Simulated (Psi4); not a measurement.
# CCSD/def2-SVPD run of C3H4 (propyne)

Aim: the vertical ionisation energy of C3H4 (propyne) at CCSD/def2-SVPD, from 2 runs. 

The results are computed with Psi4 1.11.

4 further runs of the same task are left out: 4 set aside as unsound or not needed.

**1. The system as given**

The species is C3H4 (7 atoms), meant as a singlet with charge 0. SMILES: `C#CC`. Geometry: relaxed at PBE0-D4/def2-TZVP.

Bond lengths: C1–C2 1.200 Å, C2–C3 1.449 Å, C1–H4 1.064 Å, C3–H5 1.093 Å, C3–H6 1.093 Å, C3–H7 1.093 Å. Angles: C1–C2–C3 180.0°, C2–C1–H4 180.0°, C2–C3–H5 110.9°, C2–C3–H6 110.9°, C2–C3–H7 110.9°, H5–C3–H6 108.0°, H5–C3–H7 108.0°, H6–C3–H7 108.0°.

**2. The energy at CCSD/def2-SVPD**

Input file c3h4.in:

```
memory 2.2 GB

molecule mol {
  C     -1.347190    -0.669570    -0.791960
  C     -0.396330    -0.196990    -0.233110
  C      0.752130     0.373790     0.442180
  H     -2.190260    -1.088470    -1.287720
  H      1.261230     1.096880    -0.199350
  H      0.449670     0.887820     1.357540
  H      1.470770    -0.403460     0.712420
  symmetry c1
}

set {
  basis def2-SVPD
  puream true
  e_convergence 1e-09
  d_convergence 1e-08
  scf_type pk
  num_frozen_docc 3
}

e, wfn = energy("ccsd", return_wfn=True)
```

Started as:

```console
$ psi4 c3h4.in c3h4.out -n 1
```

c3h4.out (excerpt; [...] marks lines left out):

```text
[...]
  Running in c1 symmetry.
[...]
  Nuclear repulsion =   58.945343781628985
[...]
  Multiplicity = 1
[...]
  Nalpha       = 11
  Nbeta        = 11
[...]
    Number of basis functions: 92
[...]
   @RHF iter   1:  -115.71310248033001   -7.79212e-01   3.43684e-03 DIIS/ADIIS
[...]
   @RHF iter  10:  -115.78378027137100   -1.08855e-11   2.85797e-09 DIIS
[...]
    Orbital Energies [Eh]
    ---------------------
    Doubly Occupied:
       1A    -11.256177     2A    -11.239378     3A    -11.225291
       4A     -1.049131     5A     -0.949744     6A     -0.713726
       7A     -0.627168     8A     -0.592894     9A     -0.592893
      10A     -0.387219    11A     -0.387218
[...]
  @RHF Final Energy:  -115.78378027137100
   => Energetics <=
    Nuclear Repulsion Energy =             58.9453437816289849
    One-Electron Energy =                -271.4165706143750185
    Two-Electron Energy =                  96.6874465613750260
    Total Energy =                       -115.7837802713710005
[...]
 Multipole Moments:
 ------------------------------------------------------------------------------------
     Multipole            Electronic (a.u.)      Nuclear  (a.u.)        Total (a.u.)
 ------------------------------------------------------------------------------------
 L = 1.  Multiply by 2.5417464519 to convert [e a0] to [Debye]
 Dipole X            :         -1.7191037            1.9502263            0.2311226
 Dipole Y            :         -0.8544392            0.9693508            0.1149116
 Dipole Z            :         -1.0107624            1.1466301            0.1358677
 Magnitude           :                                                    0.2916889
[...]
      * MP2 total energy                      = -116.196485466260029
[...]
      * CCSD total energy                     = -116.224099160971193
[...]
```

It took 29 s on 1 thread of AMD EPYC 7R43 (Zen 3), shared host; peak memory 0.84 GiB.

**3. The doublet cation at the same level**

Input file c3h4.in:

```
memory 2.2 GB

molecule system {
  1 2
  C     -1.347190    -0.669570    -0.791960
  C     -0.396330    -0.196990    -0.233110
  C      0.752130     0.373790     0.442180
  H     -2.190260    -1.088470    -1.287720
  H      1.261230     1.096880    -0.199350
  H      0.449670     0.887820     1.357540
  H      1.470770    -0.403460     0.712420
  symmetry c1
  no_reorient
  no_com
}

set basis def2-SVPD
set reference uhf
set puream true
set e_convergence 1e-09
set d_convergence 1e-08
set scf_type pk
set num_frozen_docc 3
set maxiter 100

energy("ccsd")
```

Started as:

```console
$ psi4 -n 1 c3h4.in c3h4.out
```

c3h4.out (excerpt; [...] marks lines left out):

```text
[...]
  Running in c1 symmetry.
[...]
  Nuclear repulsion =   58.945343781628985
[...]
  Multiplicity = 2
[...]
  Nalpha       = 11
  Nbeta        = 10
[...]
    Number of basis functions: 92
[...]
   @UHF iter   1:  -115.38639543474154   -4.52506e-01   2.52273e-03 ADIIS/DIIS
[...]
   @UHF iter  17:  -115.44897503189543   -6.28120e-12   7.77368e-09 DIIS
[...]
   @S^2 Observed:                7.556812998E-01
[...]
    Orbital Energies [Eh]
    ---------------------
    Alpha Occupied:
       1A    -11.602111     2A    -11.585734     3A    -11.485990
       4A     -1.403285     5A     -1.235594     6A     -1.020801
       7A     -0.898312     8A     -0.855227     9A     -0.834523
      10A     -0.744706    11A     -0.710226
    Alpha Virtual:
      12A     -0.112571    13A     -0.085506    14A     -0.082494
      15A     -0.040314    16A     -0.015202    17A      0.043654
      18A      0.046794    19A      0.051198    20A      0.054427
      21A      0.063347    22A      0.082066    23A      0.090751
      24A      0.126246    25A      0.151012    26A      0.151347
[...]
  @UHF Final Energy:  -115.44897503189543
   => Energetics <=
    Nuclear Repulsion Energy =             58.9453437816289849
    One-Electron Energy =                -264.9916350784063184
    Two-Electron Energy =                  90.5973162648818970
    Total Energy =                       -115.4489750318954293
  UHF NO Occupations:
  HONO-2 :    9  A 1.9994140
  HONO-1 :   10  A 1.9987595
[...]
 Multipole Moments:
 ------------------------------------------------------------------------------------
     Multipole            Electronic (a.u.)      Nuclear  (a.u.)        Total (a.u.)
 ------------------------------------------------------------------------------------
 L = 1.  Multiply by 2.5417464519 to convert [e a0] to [Debye]
 Dipole X            :          8.4110292           -9.3672401           -0.9562109
 Dipole Y            :          4.1912024           -4.6560017           -0.4647993
 Dipole Z            :          4.9671274           -5.5075123           -0.5403849
 Magnitude           :                                                    1.1926415
[...]
      * MP2 total energy                      = -115.804449674328737
[...]
      * CCSD total energy                     = -115.842987993018653
[...]
```

It took 97 s on 1 thread of AMD EPYC 7R43 (Zen 3), shared host; peak memory 0.88 GiB.

**4. Outcome**

Level: CCSD/def2-SVPD, 3 core orbitals frozen.

| quantity | value |
| --- | --- |
| singlet C3H4: total energy | -116.22410 Eh |
| singlet C3H4: HOMO energy (Hartree–Fock orbitals) | -10.54 eV |
| singlet C3H4: LUMO energy (Hartree–Fock orbitals) | 2.60 eV |
| singlet C3H4: HOMO–LUMO gap (Hartree–Fock orbitals) | 13.14 eV |
| singlet C3H4: correlation energy (3 core orbitals frozen) | -440.3 mEh |
| singlet C3H4: T1 diagnostic | 0.011 |
| doublet cation: total energy | -115.84299 Eh |
| doublet cation: HOMO energy (Hartree–Fock orbitals) (highest over α and β) | -18.83 eV |
| doublet cation: LUMO energy (Hartree–Fock orbitals) (lowest over α and β) | -7.81 eV |
| doublet cation: correlation energy (3 core orbitals frozen) | -394.0 mEh |
| doublet cation: ⟨S²⟩ of the reference determinant | 0.756 |
| doublet cation: T1 diagnostic | 0.026 |
| vertical ionisation energy (to the doublet cation) | 10.371 eV |

What this shows: Removing an electron at fixed nuclei costs 10.37 eV (239 kcal/mol).
